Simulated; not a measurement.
The volume per atom in a series of structures.

Cell A: C (C2/c), 8 atoms in the cell; this is a structure built by hand that this text hasn't matched to a measured one, k-point mesh 12×12×12 on the run's own vectors.
```yaml
crystal:
  lattice:
    - [2.72810, 0.00000, -3.58986]
    - [4.63076, 0.00000, -0.51920]
    - [2.31538, -5.46245, -0.25960]
  atoms:
    - { symbol: C, position: [0.44800, 0.73639, 0.09010] }
    - { symbol: C, position: [0.55200, 0.26361, 0.90990] }
    - { symbol: C, position: [0.05200, 0.17351, 0.09010] }
    - { symbol: C, position: [0.94800, 0.82649, 0.90990] }
    - { symbol: C, position: [0.87650, 0.56463, 0.13666] }
    - { symbol: C, position: [0.12350, 0.43537, 0.86334] }
    - { symbol: C, position: [0.62350, 0.29872, 0.13666] }
    - { symbol: C, position: [0.37650, 0.70128, 0.86334] }
```

Cell B: C (Ibam), 6 atoms in the cell; this is a structure built by hand that this text hasn't matched to a measured one, k-point mesh 16×16×16 on the run's own vectors.
```
C
1.0
    0.00000    -2.66379     0.00000
   -3.62908    -1.33189     0.05330
   -0.68047    -1.33189    -3.56511
C
6
Direct
  0.34475   0.32987   0.32987
  0.65525   0.67013   0.67013
  0.00448   0.17013   0.17013
  0.99552   0.82987   0.82987
  0.00000   0.25000   0.75000
  0.00000   0.75000   0.25000
```

Cell C: C (P4₃2₁2), 12 atoms in the cell; this is a structure built by hand that this text hasn't matched to a measured one, k-point mesh 10×10×8 on the run's own vectors.
```yaml
crystal:
  lattice:
    - [3.80226, 0.00000, 0.00000]
    - [0.00000, 3.80226, 0.00000]
    - [0.00000, 0.00000, 4.68122]
  atoms:
    - { symbol: C, position: [0.92430, 0.07570, 0.25000] }
    - { symbol: C, position: [0.42430, 0.42430, 0.00000] }
    - { symbol: C, position: [0.07570, 0.92430, 0.75000] }
    - { symbol: C, position: [0.57570, 0.57570, 0.50000] }
    - { symbol: C, position: [0.37913, 0.83329, 0.96641] }
    - { symbol: C, position: [0.66671, 0.87913, 0.71641] }
    - { symbol: C, position: [0.62087, 0.16671, 0.46641] }
    - { symbol: C, position: [0.33329, 0.12087, 0.21641] }
    - { symbol: C, position: [0.87913, 0.66671, 0.28359] }
    - { symbol: C, position: [0.16671, 0.62087, 0.53359] }
    - { symbol: C, position: [0.12087, 0.33329, 0.78359] }
    - { symbol: C, position: [0.83329, 0.37913, 0.03359] }
```

Cell D: C (Pm-3n), 46 atoms in the cell; this is a structure built by hand that this text hasn't matched to a measured one, k-point mesh 5×5×5 on the run's own vectors.
```
CELL_PARAMETERS angstrom
      6.69730     0.00000     0.00000
      0.00000     6.69730     0.00000
      0.00000     0.00000     6.69730
ATOMIC_POSITIONS crystal
  C  0.25000 0.00000 0.50000
  C  0.75000 0.00000 0.50000
  C  0.50000 0.25000 0.00000
  C  0.50000 0.75000 0.00000
  C  0.00000 0.50000 0.25000
  C  0.00000 0.50000 0.75000
  C  0.18449 0.18449 0.18449
  C  0.81551 0.81551 0.18449
  C  0.81551 0.18449 0.81551
  C  0.18449 0.81551 0.81551
  C  0.68449 0.68449 0.31551
  C  0.31551 0.31551 0.31551
  C  0.68449 0.31551 0.68449
  C  0.31551 0.68449 0.68449
  C  0.81551 0.81551 0.81551
  C  0.18449 0.18449 0.81551
  C  0.18449 0.81551 0.18449
  C  0.81551 0.18449 0.18449
  C  0.31551 0.31551 0.68449
  C  0.68449 0.68449 0.68449
  C  0.31551 0.68449 0.31551
  C  0.68449 0.31551 0.31551
  C  0.00000 0.30557 0.11877
  C  0.00000 0.69443 0.11877
  C  0.00000 0.30557 0.88123
  C  0.00000 0.69443 0.88123
  C  0.11877 0.00000 0.30557
  C  0.11877 0.00000 0.69443
  C  0.88123 0.00000 0.30557
  C  0.88123 0.00000 0.69443
  C  0.30557 0.11877 0.00000
  C  0.69443 0.11877 0.00000
  C  0.30557 0.88123 0.00000
  C  0.69443 0.88123 0.00000
  C  0.80557 0.50000 0.38123
  C  0.19443 0.50000 0.38123
  C  0.80557 0.50000 0.61877
  C  0.19443 0.50000 0.61877
  C  0.50000 0.61877 0.19443
  C  0.50000 0.61877 0.80557
  C  0.50000 0.38123 0.19443
  C  0.50000 0.38123 0.80557
  C  0.61877 0.80557 0.50000
  C  0.61877 0.19443 0.50000
  C  0.38123 0.80557 0.50000
  C  0.38123 0.19443 0.50000
```

Computed with an electronic-structure code (plane waves, PAW), its PAW set soft_1. Each column's cells are at rest at that level, without a dispersion correction. Cell A consists of separate sheets, so its volume depends strongly on how the functional treats the weak attraction between them, and plain PBE largely misses that attraction. Cells are local rest points, mostly with their start's symmetry. Larger cells are relaxed from a start prepared with the learned potential CHGNet, on a coarser mesh till forces fall under 0.03 eV/Å, which some starts already meet. The meshes named are those of the closing points.

Values (Å³):

| cell | PBE | r2SCAN (own geometry) |
|---|---|---|
| A | 10.38 | 8.66 |
| B | 5.76 | 5.72 |
| C | 5.64 | 5.61 |
| D | 6.53 | 6.47 |

With PBE the value is lowest for C and highest for A. With r2SCAN (own geometry) the value is lowest for C and highest for A.

The program is a code for electronic structure.
